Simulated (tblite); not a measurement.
Task: Write a Z-matrix for `C/C=C(/C)[O-]` as optimised with GFN2-xTB. (Charge -1.)

Result: 
Z-matrix in Å and degrees, rows numbered from 1:
```
C 
C   1  1.4990
C   2  1.3612  1  122.51
C   3  1.5508  2  116.06  1  -179.98
O   3  1.2697  2  127.27  1     0.03
H   1  1.0887  2  107.84  3    -0.20
H   1  1.1016  2  112.77  3   119.30
H   1  1.1016  2  112.78  3  -119.72
H   2  1.0864  1  116.71  3  -179.92
H   4  1.0916  3  109.60  2   121.11
H   4  1.0902  3  111.98  2     0.10
H   4  1.0916  3  109.63  2  -120.92
```

The C–C distances run from 1.361 Å (C2=C3, drawn double in one of several resonance forms) to 1.551 Å (C3–C4, drawn single), a spread of 0.190 Å. Of the pairs four or more bonds apart, O5···H6 is among the closest relative to their van der Waals radii: 2.49 Å, 92 % of the sum of Bondi's values. C2 (carbon bonded to 2 C and H) is planar (angles 122.5°, 120.8° and 116.7°, sum 360.0°, 0.00 Å off the plane of its three neighbours). C3 (vinylic carbon bearing oxygen) is planar (angles 127.3°, 116.7° and 116.1°, sum 360.0°, 0.00 Å off the plane of its three neighbours).

Computed geometry: GFN2-xTB, gas phase.

Point group: Cs (tolerance 0.08 Å). Its GFN2-xTB frequencies are all real (lowest 36 cm⁻¹). 2 starts were optimised and ended at 0.00 and 0.05 kcal/mol (GFN2-xTB); the lowest of these is shown.

Hardware: one thread, Arm Neoverse N1 (shared host). This is the geometry optimisation.
